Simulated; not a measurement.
C4H6O2 can be A, `COC1C=CO1`, or B, `CC(=O)CC=O`.

Computed with an electronic-structure code on PBE0-D4/def2-TZVP structures; ΔE is electronic, products minus reactants. CCSD(T)/CBS adds triple-zeta CCSD(T) − MP2 to the extrapolated MP2 energy (def2 sets, frozen cores). DFT in def2-TZVPP. B3LYP here is the variant with VWN-RPA as its local correlation; programs differ in this. One conformer a species, not always the lowest.

Q: Which is lower in electronic energy at CCSD(T)/CBS, and by how much? (An estimate is asked.)

A: Computed: B, by 189.0 kJ/mol.

Q: Give E(B) − E(A) in kJ/mol with CCSD(T)/def2-TZVPP, MP2/def2-TZVPP, B3LYP-D4, B2PLYP, ωB97M-V, B3LYP, HF/def2-TZVPP. (Best estimate.)

A: Computed: CCSD(T)/def2-TZVPP -192.1, MP2/def2-TZVPP -191.8, B3LYP-D4 -202.0, B2PLYP -200.7, ωB97M-V -190.5, B3LYP -202.1, HF/def2-TZVPP -221.6. None reverses the order clearly.

Largest T1 diagnostic: 0.015.

In def2-TZVPP, CCSD(T) changes the Hartree–Fock value by +29.4 kJ/mol (the triples alone add +3.0 kJ/mol) and MP2 changes it by +29.8 kJ/mol.

Wall-clock times of runs on species here (12 atoms): PBE0-D4/def2-TZVPP single point (2 runs), 1.9 to 3 s each; CCSD(T)/def2-TZVPP single point (2 runs), 67 s to 4.5 min each. They ran on 4 threads of Arm Neoverse V1 or Intel Xeon 6975P-C. The hosts were shared with other jobs. The program was a development build.
